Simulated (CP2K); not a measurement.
# C2H6Si (SMILES CC[SiH]) at GFN1-xTB

Aim: the energy change on altering one bond length of C2H6Si at GFN1-xTB, from 2 runs. 

The results are computed with CP2K 2026.2.

2 further runs of the same task are left out: 2 set aside as unsound or not needed. Runs told in other sessions of the task aren't counted.

## Step 1: The structure to begin with

The species is C2H6Si (9 atoms), meant as a singlet with charge 0. SMILES: `CC[SiH]`. Geometry: relaxed at PBE0-D4/def2-TZVP. This is one conformer, not always the lowest.

Bond lengths: C1–C2 1.523 Å, C2–Si3 1.891 Å, C1–H4 1.094 Å, C1–H5 1.093 Å, C1–H6 1.092 Å, C2–H7 1.095 Å, C2–H8 1.111 Å, Si3–H9 1.532 Å. Some angles: C1–C2–Si3 121.0°, C1–C2–H7 111.7°, C1–C2–H8 109.8°, Si3–C2–H7 110.3°, Si3–C2–H8 97.9°, C2–C1–H4 112.0°, C2–C1–H5 111.1°, C2–C1–H6 111.0°, C2–Si3–H9 94.7°, H7–C2–H8 104.1°.

## Step 2: A single-point energy at GFN1-xTB

The input, mol.inp:

```
&GLOBAL
  PROJECT_NAME mol
  RUN_TYPE ENERGY
  PRINT_LEVEL MEDIUM
&END GLOBAL

&FORCE_EVAL
  METHOD QS
  &DFT
    &QS
      METHOD XTB
      EPS_DEFAULT 1.0E-10
      &XTB
        GFN_TYPE TBLITE
        &TBLITE
          METHOD GFN1
        &END TBLITE
        CHECK_ATOMIC_CHARGES F
      &END XTB
    &END QS
    &POISSON
      PERIODIC NONE
      POISSON_SOLVER ANALYTIC
    &END POISSON
    &SCF
      SCF_GUESS ATOMIC
      EPS_SCF 1.0E-06
      MAX_SCF 150
      ADDED_MOS 2
      &DIAGONALIZATION
        ALGORITHM STANDARD
      &END DIAGONALIZATION
      &MIXING
        METHOD DIRECT_P_MIXING
        ALPHA 0.4
      &END MIXING
    &END SCF
    &PRINT
      &MOMENTS
        PERIODIC F
        REFERENCE COM
        MAX_MOMENT 1
      &END MOMENTS
      &MO ON
        ENERGIES T
        OCCUPATION_NUMBERS T
        NDIGITS 6
        &EACH
          QS_SCF 0
        &END EACH
        ADD_LAST NUMERIC
      &END MO
      &HIRSHFELD OFF
      &END HIRSHFELD
    &END PRINT
  &END DFT
  &SUBSYS
    &CELL
      ABC 18.7 18.9 19.6
      PERIODIC NONE
    &END CELL
    &COORD
      C      8.648050     9.982950     8.853500
      C      9.665050     8.923550     9.257300
      Si    10.716750     9.128650    10.814900
      H      8.032750     9.660450     8.008500
      H      9.143650    10.910350     8.555700
      H      7.983250    10.223650     9.685700
      H     10.292650     8.622550     8.411900
      H      9.138650     7.989650     9.549600
      H      9.642750     9.897950    11.591500
    &END COORD
  &END SUBSYS
&END FORCE_EVAL
```

The run is started by

```sh
$ OMP_NUM_THREADS=1 cp2k.psmp -i mol.inp > mol.out 2>&1
```

Standard output:

```text
CP2K| version string:                                       CP2K version 2026.2
[...]
 GLOBAL| Method name                                                        CP2K
[...]
 GLOBAL| Run type                                                         ENERGY
[...]
                             - Atoms:                                          9
[...]
                             - Spherical basis functions:                     29
[...]
 Number of electrons:                                                         18
[...]
  *** SCF run converged in     9 steps ***
[...]
  Fermi energy:                                                -0.29995562314580
[...]
 TB_DIPOLE| Moment [Debye]          0.90138136      -0.49971030       0.09745029
 TB_DIPOLE| Derivative [a.u.]       0.00000000       0.00000000       0.00000000
[...]
 ENERGY| Total FORCE_EVAL ( QS ) energy [hartree]             -9.219749115400102
[...]
```

It took 1.2 s on 1 thread of Intel Xeon Platinum 8259CL at 2.50GHz (Skylake/Cascade Lake), shared host; peak memory 0.19 GiB.

## Step 3: The distorted shape at the same level

The input, qs.inp:

```
&GLOBAL
  PROJECT qs
  RUN_TYPE ENERGY
  PRINT_LEVEL MEDIUM
&END

&FORCE_EVAL
  METHOD QS
  &DFT
    &QS
      METHOD XTB
      EPS_DEFAULT 1.0E-10
      &XTB
        GFN_TYPE TBLITE
        &TBLITE
          METHOD GFN1
        &END
        CHECK_ATOMIC_CHARGES F
      &END
    &END
    &POISSON
      PERIODIC NONE
      POISSON_SOLVER ANALYTIC
    &END
    &SCF
      SCF_GUESS ATOMIC
      EPS_SCF 1.0E-06
      MAX_SCF 150
      ADDED_MOS 2
      &DIAGONALIZATION
        ALGORITHM STANDARD
      &END
      &MIXING
        METHOD DIRECT_P_MIXING
        ALPHA 0.4
      &END
    &END
    &PRINT
      &MOMENTS
        PERIODIC F
        REFERENCE COM
        MAX_MOMENT 1
      &END
      &MO ON
        ENERGIES T
        OCCUPATION_NUMBERS T
        NDIGITS 6
        &EACH
          QS_SCF 0
        &END
        ADD_LAST NUMERIC
      &END
      &HIRSHFELD OFF
      &END
    &END
  &END
  &SUBSYS
    &CELL
      ABC 19 18.9 20.1
      PERIODIC NONE
    &END
    &COORD
      C      8.640306     9.982950     8.869877
      C      9.657306     8.923550     9.273677
      Si    11.024494     9.190175    11.298523
      H      8.025006     9.660450     8.024877
      H      9.135906    10.910350     8.572077
      H      7.975506    10.223650     9.702077
      H     10.284906     8.622550     8.428277
      H      9.130906     7.989650     9.565977
      H      9.950494     9.959475    12.075123
    &END
  &END
&END
```

The run is started by

```sh
$ OMP_NUM_THREADS=1 cp2k.psmp qs.inp > qs.out
```

Standard output:

```text
CP2K| version string:                                       CP2K version 2026.2
[...]
 GLOBAL| Method name                                                        CP2K
[...]
 GLOBAL| Run type                                                         ENERGY
[...]
                             - Atoms:                                          9
[...]
                             - Spherical basis functions:                     29
[...]
 Number of electrons:                                                         18
[...]
  *** SCF run converged in    11 steps ***
[...]
  Fermi energy:                                                -0.31711133838640
[...]
 TB_DIPOLE| Moment [Debye]          1.98211923      -0.28247538       1.63480738
 TB_DIPOLE| Derivative [a.u.]       0.00000000       0.00000000       0.00000000
[...]
 ENERGY| Total FORCE_EVAL ( QS ) energy [hartree]             -9.185661339576075
[...]
```

Wall time 1.3 s (1 thread of Intel Xeon Platinum 8259CL at 2.50GHz (Skylake/Cascade Lake), shared host); peak memory 0.19 GiB.

## Step 4: Summary of results

Level: GFN1-xTB.

| quantity | value |
| --- | --- |
| first shape: total energy | -9.21975 Eh |
| first shape: dipole moment (from atomic charges alone) | 1.04 D |
| first shape: HOMO energy | -9.91 eV |
| first shape: LUMO energy | -7.27 eV |
| first shape: HOMO–LUMO gap | 2.65 eV |
| first shape: dispersion energy | -6.62 kJ/mol |
| distorted shape: total energy | -9.18566 Eh |
| distorted shape: dipole moment (from atomic charges alone) | 2.58 D |
| distorted shape: HOMO energy | -9.76 eV |
| distorted shape: LUMO energy | -7.73 eV |
| distorted shape: HOMO–LUMO gap | 2.02 eV |
| distorted shape: dispersion energy | -6.68 kJ/mol |
| energy change with the C2–Si3 bond stretched from 1.891 to 2.458 Å | 0.928 eV |

**Reading.** With the C2–Si3 bond stretched from 1.891 to 2.458 Å the energy rises by 0.93 eV (21.4 kcal/mol). The first shape isn't relaxed at this level, so the change isn't measured from a minimum. The dipole (first shape) comes from point charges on the atoms alone, without atomic dipoles, so it is partial. The dipole (distorted shape) comes from point charges on the atoms alone, without atomic dipoles, so it is partial.
